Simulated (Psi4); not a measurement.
**doublet [CHClF2]+ at 5 levels**

Wanted: a comparison of 5 runs (UHF/3-21G, UB3LYP/6-31G*, U-wB97M-V/6-311+G**, UB2PLYP/6-311+G**) of doublet [CHClF2]+. 

The results are computed with Psi4 1.11.

2 further runs of the same task are left out: 2 set aside as unsound or not needed.

**1. The structure to begin with**

[CHClF2]+ has 5 atoms, charge +1, and is taken as a doublet. As SMILES of the parent species, `FC(F)Cl`. The shape is that of a PBE0-D4/def2-TZVP optimisation. That shape belongs to the parent species and isn't relaxed for this state.

Bond lengths: F1–C2 1.334 Å, C2–F3 1.334 Å, C2–Cl4 1.763 Å, C2–H5 1.090 Å. Angles: F1–C2–F3 108.3°, F1–C2–Cl4 109.7°, F3–C2–Cl4 109.7°, F1–C2–H5 110.0°, F3–C2–H5 110.0°, Cl4–C2–H5 109.0°.

**2. Energy and gradient at UHF/3-21G (run 1)**

Contents of chclf2.xyz:

```xyz
5
CHClF2
F      0.038900    -0.568100     1.222300
C      0.109400     0.023600     0.028300
F      0.844200    -0.745900    -0.776900
Cl    -1.511000     0.208900    -0.640800
H      0.568600     1.007800     0.125800
```

Contents of run.py:

```python
import psi4

psi4.set_memory(1600000000)
psi4.set_num_threads(1)
psi4.set_output_file('run.log', False)

with open('chclf2.xyz') as f:
    atoms = ''.join(f.readlines()[2:])
m = psi4.geometry('1 2\n' + atoms + 'symmetry c1')

psi4.set_options({
    'reference': 'uhf',
    'puream': True,
    'e_convergence': 1e-09,
    'd_convergence': 1e-08,
    'scf_type': 'pk',
    'maxiter': 100,
})

e, wfn = psi4.gradient("scf/3-21G", molecule=m, return_wfn=True)
psi4.oeprop(wfn, "WIBERG_LOWDIN_INDICES", "MAYER_INDICES", "QUADRUPOLE", title="SCF")
print('gradient / Eh bohr^-1')
print(e.np.round(6))
print(f'energy = {wfn.energy():.10f} Eh')
```

The run is started by

```sh
$ python run.py
```

run.log:

```text
[...]
  Running in c1 symmetry.
[...]
  Nuclear repulsion =  168.406744960820134
[...]
  Multiplicity = 2
[...]
  Nalpha       = 21
  Nbeta        = 20
[...]
    Number of basis functions: 42
[...]
   @UHF iter   1:  -692.67257772933397    2.39080e-01   1.21784e-02 ADIIS/DIIS
[...]
   @UHF iter  24:  -692.87222059822693   -4.46789e-11   4.48996e-09 DIIS
[...]
   @S^2 Observed:                7.534158804E-01
[...]
  @UHF Final Energy:  -692.87222059822693
   => Energetics <=
    Nuclear Repulsion Energy =            168.4067449608201343
    One-Electron Energy =               -1282.9806359742497079
    Two-Electron Energy =                 421.7016704152026705
    Total Energy =                       -692.8722205982269315
  UHF NO Occupations:
  HONO-2 :   19  A 1.9998135
  HONO-1 :   20  A 1.9987002
[...]
  -Total Gradient:
     Atom            X                  Y                   Z
    ------   -----------------  -----------------  -----------------
       1        0.016377752052    -0.002193656268     0.000127389263
       2       -0.117973760922     0.009257806782    -0.048428433504
       3        0.011742436675    -0.001133957949     0.011575321090
       4        0.072342824738    -0.007364129621     0.029793366172
       5        0.017510747455     0.001433937058     0.006932356982
[...]
```

The script printed:

```text
gradient / Eh bohr^-1
[[ 0.016378 -0.002194  0.000127]
 [-0.117974  0.009258 -0.048428]
 [ 0.011742 -0.001134  0.011575]
 [ 0.072343 -0.007364  0.029793]
 [ 0.017511  0.001434  0.006932]]
energy = -692.8722205982 Eh
```

Wall time 2.3 s (1 thread of Intel Xeon 6975P-C (Granite Rapids), shared host); peak memory 0.18 GiB.

**3. The energy at UB3LYP/6-31G(d) (spherical functions) (run 2)**

Contents of chclf2.json:

```json
{
  "schema_name": "qcschema_input",
  "schema_version": 1,
  "molecule": {
    "schema_name": "qcschema_molecule",
    "schema_version": 2,
    "symbols": ["F", "C", "F", "Cl", "H"],
    "geometry": [0.07351035, -1.07355341, 2.30981224, 0.20673604, 0.04459754, 0.05347925, 1.59530679, -1.40954672, -1.46812823, -2.85537617, 0.39476379, -1.2109365, 1.07449827, 1.90446599, 0.23772755],
    "molecular_charge": 1,
    "molecular_multiplicity": 2,
    "fix_symmetry": "c1"
  },
  "driver": "energy",
  "model": {
    "method": "b3lyp",
    "basis": "6-31G*"
  },
  "keywords": {
    "reference": "uks",
    "puream": true,
    "e_convergence": 1e-09,
    "d_convergence": 1e-08,
    "scf_type": "pk",
    "dft_radial_points": 99,
    "dft_spherical_points": 590,
    "maxiter": 100,
    "scf_properties": ["MULLIKEN_CHARGES", "DIPOLE", "WIBERG_LOWDIN_INDICES"]
  }
}
```

The run is started by

```sh
$ psi4 --qcschema chclf2.json -n 1 --memory 1600MB
```

stdout:

```text
[...]
  Running in c1 symmetry.
[...]
  Nuclear repulsion =  168.406745107475018
[...]
  Multiplicity = 2
[...]
  Nalpha       = 21
  Nbeta        = 20
[...]
    Number of basis functions: 62
[...]
   @UKS iter   1:  -698.05016965971049    3.53760e-01   6.35554e-03 DIIS/ADIIS
[...]
   @UKS iter  23:  -698.11310989679600    3.75394e-10   7.73134e-09 DIIS
[...]
   @S^2 Observed:                7.527154821E-01
[...]
  @UKS Final Energy:  -698.11310989679600
   => Energetics <=
    Nuclear Repulsion Energy =            168.4067451074750181
    One-Electron Energy =               -1288.1970384296989778
    Two-Electron Energy =                 465.7523739374418028
    DFT Exchange-Correlation Energy =     -44.0751905120137693
    Empirical Dispersion Energy =           0.0000000000000000
    VV10 Nonlocal Energy =                  0.0000000000000000
    Total Energy =                       -698.1131098967960043
[...]
 Multipole Moments:
 ------------------------------------------------------------------------------------
     Multipole            Electronic (a.u.)      Nuclear  (a.u.)        Total (a.u.)
 ------------------------------------------------------------------------------------
 L = 1.  Multiply by 2.5417464519 to convert [e a0] to [Debye]
 Dipole X            :         -0.9602835            0.3419783           -0.6183052
 Dipole Y            :         -0.5885354            1.6382840            1.0497486
 Dipole Z            :         -0.3346828           -0.0079884           -0.3426712
 Magnitude           :                                                    1.2655817
[...]
```

The result, in JSON:

```text
{
 "driver": "energy",
 "model": {
  "method": "b3lyp",
  "basis": "6-31G*"
 },
 "success": true,
 "return_result": -698.113109896796,
 "properties": {
  "calcinfo_nbasis": 62,
  "calcinfo_nmo": 62,
  "calcinfo_nalpha": 21,
  "calcinfo_nbeta": 20,
  "calcinfo_natom": 5,
  "nuclear_repulsion_energy": 168.40674510747502,
  "return_energy": -698.113109896796,
  "scf_one_electron_energy": -1288.197038429699,
  "scf_two_electron_energy": 465.7523739374418,
  "scf_xc_energy": -44.07519051201377,
  "scf_dipole_moment": [-0.6183052136908929, 1.049748610250819, -0.3426711951998129],
  "scf_total_energy": -698.113109896796,
  "scf_iterations": 23
 }
}
```

It took 20 s on 1 thread of Intel Xeon 6975P-C (Granite Rapids), shared host; peak memory 0.67 GiB.

Runs 3 to 4 aren't shown in full; the table further down has their settings and results.

**4. The energy at UB2PLYP/6-311+G(d,p) (density fitting for correlation) (run 5)**

Contents of chclf2.in:

```
memory 1600 MB

molecule mol {
  1 2
  F      0.07351035    -1.07355341     2.30981224
  C      0.20673604     0.04459754     0.05347925
  F      1.59530679    -1.40954672    -1.46812823
  Cl    -2.85537617     0.39476379    -1.21093650
  H      1.07449827     1.90446599     0.23772755
  units bohr
  symmetry c1
}

set {
  basis                6-311+G**
  reference            uks
  puream               true
  e_convergence        1e-09
  d_convergence        1e-08
  scf_type             pk
  dft_radial_points    99
  dft_spherical_points 590
  num_frozen_docc      8
  maxiter              100
}

energy("b2plyp")
```

The run is started by

```sh
$ psi4 chclf2.in chclf2.out -n 1
```

chclf2.out:

```text
[...]
  Running in c1 symmetry.
[...]
  Nuclear repulsion =  168.406745107475018
[...]
  Multiplicity = 2
[...]
  Nalpha       = 21
  Nbeta        = 20
[...]
    Number of basis functions: 102
[...]
   @UKS iter   1:  -697.59323229882534    2.66027e-01   4.44469e-03 DIIS/ADIIS
[...]
   @UKS iter  17:  -697.67818898275721   -5.79803e-12   8.61131e-09 DIIS
[...]
   @S^2 Observed:                7.545655763E-01
[...]
  @UKS Final Energy:  -697.67818898275721
   => Energetics <=
    Nuclear Repulsion Energy =            168.4067451074750181
    One-Electron Energy =               -1287.7922424873750060
    Two-Electron Energy =                 447.7918229763477029
    DFT Exchange-Correlation Energy =     -26.0845145792048427
    Empirical Dispersion Energy =           0.0000000000000000
    VV10 Nonlocal Energy =                  0.0000000000000000
    Total Energy =                       -697.6781889827572058
[...]
 Multipole Moments:
 ------------------------------------------------------------------------------------
     Multipole            Electronic (a.u.)      Nuclear  (a.u.)        Total (a.u.)
 ------------------------------------------------------------------------------------
 L = 1.  Multiply by 2.5417464519 to convert [e a0] to [Debye]
 Dipole X            :         -1.3580126            0.3419783           -1.0160344
 Dipole Y            :         -0.4172405            1.6382840            1.2210435
 Dipole Z            :         -0.5100815           -0.0079884           -0.5180699
 Magnitude           :                                                    1.6708290
[...]
```

It took 26 s on 1 thread of Intel Xeon 6975P-C (Granite Rapids), shared host; peak memory 0.65 GiB.

**5. Overview of the runs**

```tsv
run	level	task	integration grid	energy (Eh)	HOMO energy (eV)	LUMO energy (eV)	⟨S²⟩	wall time
1	UHF/3-21G	gradient	–	-692.872221	-22.21	-10.61	0.753	2.3 s
2	UB3LYP/6-31G* (spherical functions)	energy	99 radial × 590 angular	-698.113110	-17.41	-15.40	0.753	20 s
3	UB3LYP/6-31G* (Cartesian functions)	gradient	99 radial × 590 angular	-698.119200	-17.42	-15.40	0.753	25 s
4	U-wB97M-V/6-311+G**	energy	99 radial × 590 angular	-698.126984	-20.33	-13.09	0.752	2.1 min
5	UB2PLYP/6-311+G** (density fitting for correlation)	energy	99 radial × 590 angular	-697.897636	-19.66	-13.54	0.755	26 s
```

**6. Outcome**

| quantity | value |
| --- | --- |
| run 5: total energy | -697.89764 Eh |
| run 5: HOMO energy (SCF part's orbitals) (highest over α and β) | -19.66 eV |
| run 5: LUMO energy (SCF part's orbitals) (lowest over α and β) | -13.54 eV |
| run 5: ⟨S²⟩ | 0.755 |

In words: Totals of different functionals can't be ranked against each other. All runs together took 3.3 min, the longest 2.1 min.
